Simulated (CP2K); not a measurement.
# H3PS2O (SMILES OP(S)S): AM1

What is the vertical singlet–triplet gap of H3PS2O at AM1? 

Program for the calculation: CP2K 2026.2.

2 further runs of the same task are left out: 1 that didn't finish, 1 set aside as unsound or not needed.

## (1) The structure to begin with

The species is H3PS2O (7 atoms), meant as a singlet with charge 0. As SMILES, `OP(S)S`. The shape is that of a GFN2-xTB optimisation. This is one conformer, not always the lowest.

Bond lengths: O1–P2 1.644 Å, P2–S3 2.114 Å, P2–S4 2.127 Å, O1–H5 0.958 Å, S3–H6 1.329 Å, S4–H7 1.333 Å. Angles: O1–P2–S3 97.1°, O1–P2–S4 100.7°, S3–P2–S4 99.1°, P2–O1–H5 114.0°, P2–S3–H6 93.1°, P2–S4–H7 94.4°.

## (2) A single-point energy at AM1

Contents of qs.inp:

```
&FORCE_EVAL
 METHOD Quickstep
 &DFT
  &QS
   METHOD AM1
   EPS_DEFAULT 1.0E-10
   &SE
    &COULOMB
     CUTOFF [angstrom] 50
     RC_RANGE [angstrom] 0
    &END COULOMB
    &EXCHANGE
     CUTOFF [angstrom] 50
     RC_RANGE [angstrom] 0
    &END EXCHANGE
   &END SE
  &END QS
  # no periodic images
  &POISSON
   PERIODIC NONE
   POISSON_SOLVER ANALYTIC
  &END POISSON
  &SCF
   SCF_GUESS ATOMIC
   EPS_SCF 1.0E-07
   MAX_SCF 150
   ADDED_MOS 2
   &DIAGONALIZATION
    ALGORITHM STANDARD
   &END DIAGONALIZATION
   &MIXING
    METHOD DIRECT_P_MIXING
    ALPHA 0.4
   &END MIXING
  &END SCF
  # extra output
  &PRINT
   &MOMENTS
    PERIODIC F
    REFERENCE COM
    MAX_MOMENT 1
   &END MOMENTS
   &MO ON
    ENERGIES T
    OCCUPATION_NUMBERS T
    NDIGITS 6
    &EACH
     QS_SCF 0
    &END EACH
    ADD_LAST NUMERIC
   &END MO
   &HIRSHFELD OFF
   &END HIRSHFELD
  &END PRINT
 &END DFT
 # structure
 &SUBSYS
  &CELL
   ABC 19.1 18.2 20.1
   PERIODIC NONE
  &END CELL
  &COORD
   O     -0.922150     0.912910    -0.323130
   P     -0.530550    -0.604050     0.173520
   S      1.034740    -0.054410     1.484090
   S      0.632170    -1.272870    -1.476900
   H     -1.761190     0.967400    -0.783020
   H      0.202040     0.200580     2.488300
   H      1.344950    -0.149570    -1.562860
  &END COORD
  &TOPOLOGY
   &CENTER_COORDINATES
   &END CENTER_COORDINATES
  &END TOPOLOGY
 &END SUBSYS
&END FORCE_EVAL
&GLOBAL
 PROJECT_NAME qs
 RUN_TYPE ENERGY
 PRINT_LEVEL MEDIUM
&END GLOBAL
```

Launch:

```bash
$ OMP_NUM_THREADS=1 cp2k.psmp -i qs.inp -o qs.out
```

Standard output:

```text
CP2K| version string:                                       CP2K version 2026.2
[...]
 GLOBAL| Method name                                                        CP2K
[...]
 GLOBAL| Run type                                                         ENERGY
[...]
                             - Atoms:                                          7
[...]
                             - Spherical basis functions:                     19
[...]
 Number of electrons:                                                         26
[...]
     1 P_Mix/Diag. 0.40E+00    0.0     0.81343753       -28.4444415423 -2.84E+01
[...]
    24 DIIS/Diag.  0.64E-07    0.0     0.00000008       -32.2999818797 -2.84E-14
  *** SCF run converged in    24 steps ***
  Core-core repulsion energy [eV]:                           1478.70697980040200
  Core Hamiltonian energy [eV]:                             -1432.10979369233883
  Two-electron integral energy [eV]:                        -1851.04878319267664
  Electronic energy [eV]:                                   -2357.63418528867714
  Total energy [eV]:                                         -878.92720548827515
  Atomic reference energy [eV]:                               876.58659180444261
  Heat of formation [kcal/mol]:                               -53.97583808851321
[...]
 SE_DIPOLE| Moment [Debye]          2.48473588      -1.45665351      -0.45676887
 SE_DIPOLE| Derivative [a.u.]       0.00000000       0.00000000       0.00000000
 ENERGY| Total FORCE_EVAL ( QS ) energy [hartree]            -32.299981879698002
[...]
```

Wall time 0.99 s (1 thread of Intel Xeon Platinum 8375C at 2.90GHz (Ice Lake), shared host); peak memory 0.18 GiB.

## (3) The triplet, same level

Contents of job.inp:

```
&GLOBAL
 PROJECT job
 RUN_TYPE ENERGY
 PRINT_LEVEL MEDIUM
&END GLOBAL

&FORCE_EVAL
 METHOD QUICKSTEP
 &DFT
  MULTIPLICITY 3
  UKS T
  &QS
   METHOD AM1
   EPS_DEFAULT 1.0E-10
   &SE
    &COULOMB
     CUTOFF [angstrom] 50
     RC_RANGE [angstrom] 0
    &END COULOMB
    &EXCHANGE
     CUTOFF [angstrom] 50
     RC_RANGE [angstrom] 0
    &END EXCHANGE
   &END SE
  &END QS
  # no periodic images
  &POISSON
   PERIODIC NONE
   POISSON_SOLVER ANALYTIC
  &END POISSON
  &SCF
   SCF_GUESS ATOMIC
   EPS_SCF 1.0E-07
   MAX_SCF 40
   &OT
    MINIMIZER CG
    PRECONDITIONER FULL_SINGLE_INVERSE
   &END OT
   &OUTER_SCF
    EPS_SCF 1.0E-07
    MAX_SCF 10
   &END OUTER_SCF
  &END SCF
  # extra output
  &PRINT
   &MOMENTS
    PERIODIC F
    REFERENCE COM
    MAX_MOMENT 1
   &END MOMENTS
   &MO_CUBES
    NLUMO 3
    NHOMO -1
    WRITE_CUBE F
   &END MO_CUBES
   &HIRSHFELD OFF
   &END HIRSHFELD
  &END PRINT
 &END DFT
 # atoms, cell and kinds
 &SUBSYS
  &CELL
   ABC 19.1 18.2 20.1
   PERIODIC NONE
  &END CELL
  &COORD
   O     -0.922150     0.912910    -0.323130
   P     -0.530550    -0.604050     0.173520
   S      1.034740    -0.054410     1.484090
   S      0.632170    -1.272870    -1.476900
   H     -1.761190     0.967400    -0.783020
   H      0.202040     0.200580     2.488300
   H      1.344950    -0.149570    -1.562860
  &END COORD
  &TOPOLOGY
   &CENTER_COORDINATES
   &END CENTER_COORDINATES
  &END TOPOLOGY
 &END SUBSYS
&END FORCE_EVAL
```

Launch:

```bash
$ OMP_NUM_THREADS=1 cp2k.psmp job.inp > job.out
```

Standard output:

```text
CP2K| version string:                                       CP2K version 2026.2
[...]
 GLOBAL| Method name                                                        CP2K
[...]
 GLOBAL| Run type                                                         ENERGY
[...]
                             - Atoms:                                          7
[...]
                             - Spherical basis functions:                     19
[...]
 Number of electrons:                                                         14
[...]
     1 OT CG       0.80E-01    0.0     0.17148305       -28.9184597217 -2.89E+01
[...]
    29 OT CG       0.44E+00    0.0     0.00000007       -32.2501474570 -1.26E-12
  *** SCF run converged in    29 steps ***
  Core-core repulsion energy [eV]:                           1478.70697980040200
  Core Hamiltonian energy [eV]:                             -1413.62645590458783
  Two-electron integral energy [eV]:                        -1885.30333155549033
  Electronic energy [eV]:                                   -2356.27812168233277
  Total energy [eV]:                                         -877.57114188193088
  Atomic reference energy [eV]:                               876.58659180444261
  Heat of formation [kcal/mol]:                               -22.70426595367536
[...]
 SE_DIPOLE| Moment [Debye]         -0.38989322       0.44289938       3.34762126
 SE_DIPOLE| Derivative [a.u.]       0.00000000       0.00000000       0.00000000
 *** WARNING in qs_scf_post_se.F:140 :: Printing of MO cube files not ***
 *** implemented for Semi-Empirical method.                           ***
 ENERGY| Total FORCE_EVAL ( QS ) energy [hartree]            -32.250147456961820
[...]
```

Run time: 2.5 s. Hardware: 1 thread of Intel Xeon Platinum 8375C at 2.90GHz (Ice Lake), shared host; peak memory 0.18 GiB.

## (4) Summary of results

Level: AM1.

| quantity | value |
| --- | --- |
| singlet: total energy | -32.29998 Eh |
| singlet: dipole moment | 2.92 D |
| singlet: HOMO energy | -9.66 eV |
| singlet: LUMO energy | -1.72 eV |
| singlet: HOMO–LUMO gap | 7.94 eV |
| singlet: heat of formation | -54.0 kcal/mol |
| triplet: total energy | -32.25015 Eh |
| triplet: dipole moment | 3.40 D |
| triplet: heat of formation | -22.7 kcal/mol |
| vertical energy of the triplet above the singlet | 1.356 eV |

What this shows: At this shape the triplet lies 1.36 eV (131 kJ/mol) above the singlet.
